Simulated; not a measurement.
`CC(C)(F)Cl` → `CC(F)Cl` + `[CH2]` (triplet) at 500 K and 1 bar (formal loss of a carbene).

Gas-phase electronic energies from the program, PBE0-D4/def2-TZVP geometries. CBS: MP2 limit from def2 TZ/QZ plus the TZ coupled-cluster correction, frozen cores. This one scheme is used for every species. Triplets are unrestricted, without spin–orbit coupling.

| species | CCSD(T)/CBS energy (Eh) | H − E (kJ/mol) | S (J/(mol·K)) |
| --- | --- | --- | --- |
| `CC(C)(F)Cl` | -677.35124 | 268.5 | 377.4 |
| `CC(F)Cl` | -638.08166 | 186.5 | 335.7 |
| `[CH2]` (triplet) | -39.09499 | 62.7 | 213.9 |

H − E and S are ideal-gas, rigid-rotor, harmonic terms from PBE0-D4/def2-TZVP, for one conformer and one mirror image of each species, with the whole ground term of open shells counted as degenerate. 1 Eh = 2625.50 kJ/mol, R = 8.31446 J/(mol·K).

Task: By hand: ΔE, ΔH, ΔS and ΔG.

Result: ΔE = (-638.08166) + (-39.09499) − (-677.35124) = 0.17459 Eh = 458.4 kJ/mol. Δ(H − E) = 186.5 + 62.7 − 268.5 = -19.3, so ΔH = 439.1 kJ/mol. ΔS = 335.7 + 213.9 − 377.4 = 172.2 J/(mol·K). ΔG = 439.1 − 500 × (172.2)/1000 = 353.0 kJ/mol.

Task: By hand: the equilibrium constant, and the temperature at which ΔG would vanish if ΔH and ΔS stayed fixed.

Result: log₁₀ K = −ΔG/(RT ln 10) = -36.9. ΔG = 0 at ΔH/ΔS = 2550 K, far beyond where these terms or the molecules hold.

The number of gas molecules changes by +1, which sets the sign of ΔS. A doubt of 5 kJ/mol in ΔE shifts log₁₀ K by 0.5 here. Other conformers and mirror images would add mixing entropy, several J/(mol·K) or more a flexible species. A triplet takes part, so the spin changes. These are equilibria of isolated gas molecules and say nothing of rates. Largest T1 diagnostic: 0.011 (customary marks: 0.02 for closed shells, 0.045 for open ones).

Wall times of runs on species here (3 to 11 atoms): PBE0-D4/def2-TZVP relaxation (3 runs), 2.4 to 21 s each; PBE0-D4/def2-TZVP vibrational analysis (3 runs), 1.9 s to 2.4 min each. They ran on 2 to 4 threads of AMD EPYC 7R13 or Arm Neoverse V1 (where recorded). Some hosts were shared with other jobs. The program was a development build.
